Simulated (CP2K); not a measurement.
# AlH3 (SMILES [AlH3]) at GFN1-xTB

What is the vertical singlet–triplet gap of AlH3 at GFN1-xTB? 

The calculation is run with CP2K 2026.2.

4 further runs of the same task are left out: 2 that didn't finish, 2 set aside as unsound or not needed.

## 1. The system as given

The species is AlH3 (4 atoms), meant as a singlet with charge 0. As SMILES, `[AlH3]`. The coordinates come from a PBE0-D4/def2-TZVP relaxation.

Bond lengths: Al1–H2 1.586 Å, Al1–H3 1.586 Å, Al1–H4 1.586 Å. Angles: H2–Al1–H3 120.0°, H2–Al1–H4 120.0°, H3–Al1–H4 120.0°.

## 2. The energy at GFN1-xTB

Contents of molecule.pdb:

```
HETATM    1 Al   MOL A   1       0.014  -0.015  -0.005  1.00  0.00          AL
HETATM    2 H    MOL A   1       0.633   0.671   1.284  1.00  0.00           H
HETATM    3 H    MOL A   1      -1.341  -0.832   0.105  1.00  0.00           H
HETATM    4 H    MOL A   1       0.749   0.116  -1.404  1.00  0.00           H
END
```

Contents of molecule.inp:

```
&GLOBAL
  PROJECT molecule
  RUN_TYPE ENERGY
  PRINT_LEVEL MEDIUM
&END

&FORCE_EVAL
  METHOD QS
  &DFT
    &QS
      METHOD XTB
      EPS_DEFAULT 1.0E-10
      &XTB
        GFN_TYPE 1
        CHECK_ATOMIC_CHARGES F
      &END
    &END
    &POISSON
      PERIODIC NONE
      POISSON_SOLVER ANALYTIC
    &END
    &SCF
      SCF_GUESS ATOMIC
      EPS_SCF 1.0E-06
      MAX_SCF 150
      ADDED_MOS 4
      &DIAGONALIZATION
        ALGORITHM STANDARD
      &END
      &MIXING
        METHOD BROYDEN_MIXING
        ALPHA 0.2
        NBUFFER 8
      &END
    &END
    &PRINT
      &MOMENTS
        PERIODIC F
        REFERENCE COM
        MAX_MOMENT 1
      &END
      &MO ON
        ENERGIES T
        OCCUPATION_NUMBERS T
        NDIGITS 6
        &EACH
          QS_SCF 0
        &END
        ADD_LAST NUMERIC
      &END
      &HIRSHFELD OFF
      &END
    &END
  &END
  &SUBSYS
    &CELL
      ABC 18.1 17.5 18.7
      PERIODIC NONE
    &END
    &TOPOLOGY
      COORD_FILE_NAME molecule.pdb
      COORD_FILE_FORMAT PDB
      CONN_FILE_FORMAT OFF
      &CENTER_COORDINATES
      &END
    &END
  &END
&END
```

Launch:

```console
$ OMP_NUM_THREADS=1 cp2k.psmp molecule.inp > molecule.out
```

The log of the run:

```text
CP2K| version string:                                       CP2K version 2026.2
[...]
 GLOBAL| Method name                                                        CP2K
[...]
 GLOBAL| Run type                                                         ENERGY
[...]
                             - Atoms:                                          4
[...]
                             - Spherical basis functions:                     15
[...]
 Number of electrons:                                                          6
[...]
     1 NoMix/Diag. 0.20E+00    0.0     0.38806879        -2.8682510352 -2.87E+00
[...]
    14 Broy./Diag. 0.20E+00    0.0     0.00000076        -2.8790111573 -2.42E-07
  *** SCF run converged in    14 steps ***
[...]
 TB_DIPOLE| Moment [Debye]          0.00120984       0.00032036      -0.00017005
 TB_DIPOLE| Derivative [a.u.]       0.00000000       0.00000000       0.00000000
[...]
 ENERGY| Total FORCE_EVAL ( QS ) energy [hartree]             -2.879011157278299
[...]
```

It took 0.26 s on 1 thread of Arm Neoverse V2, shared host.

## 3. The triplet at the same level

molecule.pdb is that of step 2.

Contents of qs.inp:

```
&GLOBAL
    PROJECT_NAME qs
    RUN_TYPE ENERGY
    PRINT_LEVEL MEDIUM
&END

&FORCE_EVAL
    METHOD Quickstep
    &DFT
        CHARGE 0
        MULTIPLICITY 3
        UKS T
        &QS
            METHOD XTB
            EPS_DEFAULT 1.0E-10
            &XTB
                GFN_TYPE 1
                CHECK_ATOMIC_CHARGES F
            &END
        &END
        &POISSON
            PERIODIC NONE
            POISSON_SOLVER ANALYTIC
        &END
        &SCF
            SCF_GUESS ATOMIC
            EPS_SCF 1.0E-06
            MAX_SCF 40
            &OT ON
                MINIMIZER CG
                PRECONDITIONER FULL_SINGLE_INVERSE
            &END
            &OUTER_SCF
                EPS_SCF 1.0E-06
                MAX_SCF 10
            &END
        &END
        &PRINT
            &MOMENTS
                PERIODIC F
                REFERENCE COM
                MAX_MOMENT 1
            &END
            &MO_CUBES
                NLUMO 3
                NHOMO -1
                WRITE_CUBE F
            &END
            &HIRSHFELD OFF
            &END
        &END
    &END
    &SUBSYS
        &CELL
            ABC [angstrom] 18.1 17.5 18.7
            PERIODIC NONE
        &END
        &TOPOLOGY
            COORD_FILE_NAME molecule.pdb
            COORD_FILE_FORMAT PDB
            CONN_FILE_FORMAT OFF
            &CENTER_COORDINATES
            &END
        &END
    &END
&END
```

Launch:

```console
$ OMP_NUM_THREADS=1 cp2k.psmp -i qs.inp -o qs.out
```

The log of the run:

```text
CP2K| version string:                                       CP2K version 2026.2
[...]
 GLOBAL| Method name                                                        CP2K
[...]
 GLOBAL| Run type                                                         ENERGY
[...]
                             - Atoms:                                          4
[...]
                             - Spherical basis functions:                     15
[...]
 Number of electrons:                                                          4
[...]
     1 OT CG       0.80E-01    0.0     0.02776539        -2.6185359771 -2.62E+00
[...]
    18 OT CG       0.39E+00    0.0     0.00000067        -2.6271882042 -3.66E-11
  *** SCF run converged in    18 steps ***
[...]
 TB_DIPOLE| Moment [Debye]         -0.95270556      -0.57472571       0.07766196
 TB_DIPOLE| Derivative [a.u.]       0.00000000       0.00000000       0.00000000
[...]
 ENERGY| Total FORCE_EVAL ( QS ) energy [hartree]             -2.627188204172294
[...]
```

Wall time 0.5 s (1 thread of Arm Neoverse V2, shared host).

## 4. Outcome

Level: GFN1-xTB.

| quantity | value |
| --- | --- |
| singlet: total energy | -2.87901 Eh |
| singlet: dipole moment (from atomic charges alone) | 0.00 D |
| singlet: HOMO energy | -12.30 eV |
| singlet: LUMO energy | -5.69 eV |
| singlet: HOMO–LUMO gap | 6.62 eV |
| singlet: dispersion energy | -1.07 kJ/mol |
| triplet: total energy | -2.62719 Eh |
| triplet: dipole moment (from atomic charges alone) | 1.12 D |
| triplet: HOMO energy (highest over α and β) | -5.60 eV |
| triplet: dispersion energy | -1.07 kJ/mol |
| vertical energy of the triplet above the singlet | 6.852 eV |

What this shows: The method runs without spin polarisation, so open shells lack the exchange term that lowers high spin: such gaps come out too high and can have the wrong sign. At this shape the triplet lies 6.85 eV (661 kJ/mol) above the singlet. The dipole (triplet) comes from point charges on the atoms alone, without atomic dipoles, so it is partial.
